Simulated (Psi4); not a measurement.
# C2F2 (SMILES FC#CF): r2SCAN/cc-pVTZ (sweep point 8)

What is the vertical ionisation energy of C2F2 at r2SCAN/cc-pVTZ (sweep point 8)? Input form: a Python script.

Program for the calculation: Psi4 1.11.

4 further runs of the same task are left out: 4 set aside as unsound or not needed.

## 1. The structure to begin with

The species is C2F2 (4 atoms), meant as a singlet with charge 0. SMILES: `FC#CF`. Geometry: relaxed at PBE0-D4/def2-TZVP.

Bond lengths: F1–C2 1.277 Å, C2–C3 1.184 Å, C3–F4 1.277 Å. Angles: F1–C2–C3 180.0°, C2–C3–F4 180.0°.

## 2. A single-point energy at r2SCAN/cc-pVTZ (sweep point 8)

File c2f2.py:

```python
import psi4

psi4.set_memory(1600000000)
psi4.set_num_threads(1)
psi4.set_output_file('psi4.out', False)

geom = psi4.geometry("""
0 1
F     -0.25775864     0.24188494     3.50128456
C     -0.06368377     0.05706973     1.10208828
C      0.11602918    -0.11413946    -1.12136348
F      0.31010406    -0.29895467    -3.52055977
units au
symmetry c1
""")

psi4.set_options({
    'basis': 'cc-pVTZ',
    'puream': True,
    'scf_type': 'pk',
    'dft_radial_points': 250,
    'dft_spherical_points': 1202,
})

energy_value = psi4.energy('r2scan', molecule=geom)
print('E =', round(energy_value, 9))
```

The run is started by

```console
$ python c2f2.py
```

psi4.out, cut to the lines that bear on the results:

```text
[...]
  Running in c1 symmetry.
[...]
  Nuclear repulsion =   95.510997052494545
[...]
  Multiplicity = 1
[...]
  Nalpha       = 15
  Nbeta        = 15
[...]
    Number of basis functions: 120
[...]
   @RKS iter   1:  -275.56478860838985   -5.45063e-02   5.05799e-03 ADIIS/DIIS
[...]
   @RKS iter   7:  -275.72503392180045   -8.73989e-08   4.86158e-07 DIIS
[...]
    Orbital Energies [Eh]
    ---------------------
    Doubly Occupied:
       1A    -24.571928     2A    -24.571927     3A    -10.133747
       4A    -10.131132     5A     -1.262068     6A     -1.260825
       7A     -0.753681     8A     -0.611588     9A     -0.580105
      10A     -0.490888    11A     -0.490888    12A     -0.468756
      13A     -0.468756    14A     -0.256706    15A     -0.256706
[...]
  @RKS Final Energy:  -275.72503392180045
   => Energetics <=
    Nuclear Repulsion Energy =             95.5109970524945453
    One-Electron Energy =                -569.4020527949753614
    Two-Electron Energy =                 229.7578873305545244
    DFT Exchange-Correlation Energy =     -31.5918655098741255
    Empirical Dispersion Energy =           0.0000000000000000
    VV10 Nonlocal Energy =                  0.0000000000000000
    Total Energy =                       -275.7250339218004456
[...]
 Multipole Moments:
 ------------------------------------------------------------------------------------
     Multipole            Electronic (a.u.)      Nuclear  (a.u.)        Total (a.u.)
 ------------------------------------------------------------------------------------
 L = 1.  Multiply by 2.5417464519 to convert [e a0] to [Debye]
 Dipole X            :          0.0000000           -0.0000000            0.0000000
 Dipole Y            :          0.0000000           -0.0000000            0.0000000
 Dipole Z            :         -0.0000001            0.0000000           -0.0000001
 Magnitude           :                                                    0.0000001
[...]
```

The script printed:

```text
E = -275.725033922
```

Wall time 95 s (1 thread of Intel Xeon Platinum 8375C at 2.90GHz (Ice Lake), shared host); peak memory 0.86 GiB.

## 3. The doublet cation

File job.py:

```python
import psi4

psi4.set_memory(1600000000)
psi4.set_num_threads(1)
psi4.core.set_output_file('c2f2.out', False)

geom = psi4.geometry("""
1 2
F     -0.25775864     0.24188494     3.50128456
C     -0.06368377     0.05706973     1.10208828
C      0.11602918    -0.11413946    -1.12136348
F      0.31010406    -0.29895467    -3.52055977
units au
symmetry c1
""")

options = {'basis': 'cc-pVTZ', 'reference': 'uks', 'puream': True, 'scf_type': 'pk', 'dft_radial_points': 250, 'dft_spherical_points': 1202, 'maxiter': 150}
psi4.set_options(options)

e_tot = psi4.energy("r2scan", molecule=geom)
print(f'r2scan energy: {e_tot:.10f} Eh')
```

The run is started by

```console
$ python job.py
```

c2f2.out, cut to the lines that bear on the results:

```text
[...]
  Running in c1 symmetry.
[...]
  Nuclear repulsion =   95.510997052494545
[...]
  Multiplicity = 2
[...]
  Nalpha       = 15
  Nbeta        = 14
[...]
    Number of basis functions: 120
[...]
   @UKS iter   1:  -275.21843982697146    2.91842e-01   4.12362e-03 DIIS/ADIIS
[...]
   @UKS iter   8:  -275.32460623832577   -1.43938e-07   7.36307e-07 DIIS
[...]
   @S^2 Observed:                7.527877105E-01
[...]
    Orbital Energies [Eh]
    ---------------------
    Alpha Occupied:
       1A    -24.896626     2A    -24.896626     3A    -10.513178
       4A    -10.510550     5A     -1.572379     6A     -1.570713
       7A     -1.134104     8A     -0.915611     9A     -0.890109
      10A     -0.817089    11A     -0.795130    12A     -0.779786
      13A     -0.764649    14A     -0.622487    15A     -0.587431
    Alpha Virtual:
      16A     -0.316930    17A     -0.294208    18A     -0.259909
      19A     -0.223198    20A      0.029195    21A      0.032687
      22A      0.043481    23A      0.069494    24A      0.142790
      25A      0.151960    26A      0.188725    27A      0.234595
[...]
  @UKS Final Energy:  -275.32460623832577
   => Energetics <=
    Nuclear Repulsion Energy =             95.5109970524945453
    One-Electron Energy =                -559.7293495817830262
    Two-Electron Energy =                 220.0937691100137101
    DFT Exchange-Correlation Energy =     -31.2000228190509858
    Empirical Dispersion Energy =           0.0000000000000000
    VV10 Nonlocal Energy =                  0.0000000000000000
    Total Energy =                       -275.3246062383257708
[...]
 Multipole Moments:
 ------------------------------------------------------------------------------------
     Multipole            Electronic (a.u.)      Nuclear  (a.u.)        Total (a.u.)
 ------------------------------------------------------------------------------------
 L = 1.  Multiply by 2.5417464519 to convert [e a0] to [Debye]
 Dipole X            :          0.0000000           -0.0000000           -0.0000000
 Dipole Y            :         -0.0000000           -0.0000000           -0.0000000
 Dipole Z            :         -0.0000001            0.0000000           -0.0000001
 Magnitude           :                                                    0.0000001
[...]
```

Standard output:

```text
r2scan energy: -275.3246062383 Eh
```

Wall time 2.5 min (1 thread of Intel Xeon Platinum 8375C at 2.90GHz (Ice Lake), shared host); peak memory 0.86 GiB.

## 4. Outcome

Level: r2SCAN/cc-pVTZ (sweep point 8).

| quantity | value |
| --- | --- |
| singlet C2F2: total energy | -275.72503 Eh |
| singlet C2F2: dipole moment | 0.00 D |
| singlet C2F2: HOMO energy | -6.99 eV |
| singlet C2F2: LUMO energy | 0.15 eV |
| singlet C2F2: HOMO–LUMO gap | 7.13 eV |
| doublet cation: total energy | -275.32461 Eh |
| doublet cation: HOMO energy (highest over α and β) | -15.74 eV |
| doublet cation: LUMO energy (lowest over α and β) | -14.71 eV |
| doublet cation: ⟨S²⟩ | 0.753 |
| vertical ionisation energy (to the doublet cation) | 10.896 eV |

**Reading.** Removing an electron at fixed nuclei costs 10.90 eV (1051 kJ/mol). The negative HOMO energy of the first species, 6.99 eV, lies 3.91 eV below that difference.
